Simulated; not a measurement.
hcp Sc was calculated with r²SCAN (PAW).

Run with plane-wave cutoff 600 eV, 24×24×12 k mesh (along the axes of the cell as run), Fermi–Dirac smearing of 0.023 eV (chosen automatically), scalar-relativistic PAW data made under PBE.

Computed at the level's own relaxed cell.

Hill averages of the elastic tensor: K = 55.0 GPa, G = 27.6 GPa. Volume 24.916 Å³/atom, mean atomic mass 44.956 u.

Question: Work out the density, the sound velocities of a polycrystal and the elastic Debye temperature, and Pugh's ratio at this level.

Answer: ρ = 1.66054 × 44.956/24.916 = 2.996 g/cm³. v_l = √[(K + 4G/3)/ρ] = 5.535 km/s and v_t = √(G/ρ) = 3.035 km/s. The mean follows from 3/v_m³ = 1/v_l³ + 2/v_t³: v_m = 3.384 km/s. Θ_D = (ħ/k_B) v_m (6π²/V)^(1/3) = 76.38 K Å s/km × 3.384 × 1.3345 Å⁻¹ = 345 K, counting all atoms of the cell. K/G = 1.99, to be set beside Pugh's rough bound of 1.75 between brittle and ductile metals.
